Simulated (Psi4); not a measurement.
# H3NO (SMILES NO) at B3LYP/aug-cc-pVDZ (sweep point 3)

Aim: the vertical singlet–triplet gap of H3NO at B3LYP/aug-cc-pVDZ (sweep point 3), from 2 runs. 

Program for the calculation: Psi4 1.11.

4 further runs of the same task are left out: 4 set aside as unsound or not needed.

### Step 1. The molecule

H3NO: 5 atoms, total charge 0, spin state singlet. SMILES: `NO`. The shape is that of a GFN2-xTB optimisation. This is one conformer, not always the lowest.

Bond lengths: N1–O2 1.432 Å, N1–H3 1.020 Å, N1–H4 1.020 Å, O2–H5 0.966 Å. Angles: N1–O2–H5 105.0°, O2–N1–H3 105.6°, O2–N1–H4 105.6°, H3–N1–H4 107.4°.

### Step 2. A single-point energy at B3LYP/aug-cc-pVDZ (sweep point 3)

h3no.py

```python
import psi4

psi4.set_memory(1600000000)
psi4.set_num_threads(1)
psi4.set_output_file('run.log', False)

molecule = psi4.geometry("""
0 1
N     -0.178910    -0.366440    -0.312920
O      0.371730     0.674250     0.501760
H     -0.161770    -1.206140     0.265260
H     -1.156690    -0.114310    -0.454620
H      1.125640     1.012630     0.000530
symmetry c1
""")

psi4.set_options({
    'basis': 'aug-cc-pVDZ',
    'puream': True,
    'scf_type': 'pk',
    'dft_radial_points': 35,
    'dft_spherical_points': 110,
})

result, w = psi4.energy('b3lyp', molecule=molecule, return_wfn=True)
print(f'b3lyp energy: {result:.10f} Eh')
```

On the command line:

```bash
$ python h3no.py
```

run.log:

```text
[...]
  Running in c1 symmetry.
[...]
  Nuclear repulsion =   39.301944041809605
[...]
  Multiplicity = 1
[...]
  Nalpha       = 9
  Nbeta        = 9
[...]
    Number of basis functions: 73
[...]
   @RKS iter   1:  -131.54721230838555   -2.87451e-01   9.17823e-03 ADIIS/DIIS
[...]
   @RKS iter   7:  -131.74450585088400   -3.22049e-07   5.64676e-07 DIIS
[...]
    Orbital Energies [Eh]
    ---------------------
    Doubly Occupied:
       1A    -19.180477     2A    -14.375650     3A     -1.066024
       4A     -0.812556     5A     -0.512223     6A     -0.510570
       7A     -0.444106     8A     -0.304598     9A     -0.266652
[...]
  @RKS Final Energy:  -131.74450585088400
   => Energetics <=
    Nuclear Repulsion Energy =             39.3019440418096053
    One-Electron Energy =                -257.5168284105780572
    Two-Electron Energy =                  99.8771843430484410
    DFT Exchange-Correlation Energy =     -13.4068058251639801
    Empirical Dispersion Energy =           0.0000000000000000
    VV10 Nonlocal Energy =                  0.0000000000000000
    Total Energy =                       -131.7445058508839963
[...]
 Multipole Moments:
 ------------------------------------------------------------------------------------
     Multipole            Electronic (a.u.)      Nuclear  (a.u.)        Total (a.u.)
 ------------------------------------------------------------------------------------
 L = 1.  Multiply by 2.5417464519 to convert [e a0] to [Debye]
 Dipole X            :          0.3561954           -0.4551173           -0.0989220
 Dipole Y            :          0.5690079           -0.7396386           -0.1706306
 Dipole Z            :          0.3634268           -0.4680293           -0.1046025
 Magnitude           :                                                    0.2232534
[...]
```

The script printed:

```text
b3lyp energy: -131.7445058509 Eh
```

Wall time 3 s (1 thread of Intel Xeon Platinum 8488C (Sapphire Rapids), shared host); peak memory 0.31 GiB.

### Step 3. The triplet

h3no.py

```python
import psi4

psi4.set_memory(1600000000)
psi4.set_num_threads(1)
psi4.core.set_output_file('psi4.out', False)

geom = psi4.geometry("""
0 3
N     -0.178910    -0.366440    -0.312920
O      0.371730     0.674250     0.501760
H     -0.161770    -1.206140     0.265260
H     -1.156690    -0.114310    -0.454620
H      1.125640     1.012630     0.000530
symmetry c1
""")

psi4.set_options({
    'reference': 'uks',
    'puream': True,
    'scf_type': 'pk',
    'dft_radial_points': 35,
    'dft_spherical_points': 110,
    'maxiter': 150,
})

e_tot, wfn = psi4.energy("b3lyp/aug-cc-pVDZ", molecule=geom, return_wfn=True)
print(f'b3lyp/aug-cc-pVDZ energy: {e_tot:.10f} Eh')
```

On the command line:

```bash
$ python h3no.py
```

psi4.out:

```text
[...]
  Running in c1 symmetry.
[...]
  Nuclear repulsion =   39.301944041809605
[...]
  Multiplicity = 3
[...]
  Nalpha       = 10
  Nbeta        = 8
[...]
    Number of basis functions: 73
[...]
   @UKS iter   1:  -131.27980940413306   -2.00482e-02   9.92500e-03 DIIS/ADIIS
[...]
   @UKS iter  13:  -131.52713023258002   -1.43860e-08   3.56355e-07 DIIS
[...]
   @S^2 Observed:                2.005025228E+00
[...]
    Orbital Energies [Eh]
    ---------------------
    Alpha Occupied:
       1A    -19.230012     2A    -14.504256     3A     -1.143330
       4A     -0.914801     5A     -0.604488     6A     -0.589800
       7A     -0.549011     8A     -0.414368     9A     -0.363866
      10A     -0.088571
    Alpha Virtual:
      11A     -0.048908    12A     -0.002277    13A      0.005173
      14A      0.054090    15A      0.071899    16A      0.089333
      17A      0.100680    18A      0.105309    19A      0.118989
      20A      0.119640    21A      0.131777    22A      0.152303
      23A      0.235803    24A      0.274252    25A      0.275079
[...]
  @UKS Final Energy:  -131.52713023258002
   => Energetics <=
    Nuclear Repulsion Energy =             39.3019440418096053
    One-Electron Energy =                -256.0485434598886059
    Two-Electron Energy =                  98.5488808312118749
    DFT Exchange-Correlation Energy =     -13.3294116457128879
    Empirical Dispersion Energy =           0.0000000000000000
    VV10 Nonlocal Energy =                  0.0000000000000000
    Total Energy =                       -131.5271302325800207
[...]
 Multipole Moments:
 ------------------------------------------------------------------------------------
     Multipole            Electronic (a.u.)      Nuclear  (a.u.)        Total (a.u.)
 ------------------------------------------------------------------------------------
 L = 1.  Multiply by 2.5417464519 to convert [e a0] to [Debye]
 Dipole X            :          0.4308615           -0.4551173           -0.0242559
 Dipole Y            :          0.6390995           -0.7396386           -0.1005391
 Dipole Z            :          0.3632354           -0.4680293           -0.1047939
 Magnitude           :                                                    0.1472352
[...]
```

On the terminal:

```text
b3lyp/aug-cc-pVDZ energy: -131.5271302326 Eh
```

Run time: 3.9 s. Hardware: 1 thread of Intel Xeon Platinum 8488C (Sapphire Rapids), shared host; peak memory 0.32 GiB.

### Step 4. Results

At B3LYP/aug-cc-pVDZ (sweep point 3):

| quantity | value |
| --- | --- |
| singlet: total energy | -131.74451 Eh |
| singlet: dipole moment | 0.57 D |
| singlet: HOMO energy | -7.26 eV |
| singlet: LUMO energy | -0.39 eV |
| singlet: HOMO–LUMO gap | 6.87 eV |
| triplet: total energy | -131.52713 Eh |
| triplet: dipole moment | 0.37 D |
| triplet: HOMO energy (highest over α and β) | -2.41 eV |
| triplet: ⟨S²⟩ | 2.005 |
| vertical energy of the triplet above the singlet | 5.915 eV |

At this shape the triplet lies 5.92 eV (571 kJ/mol) above the singlet.
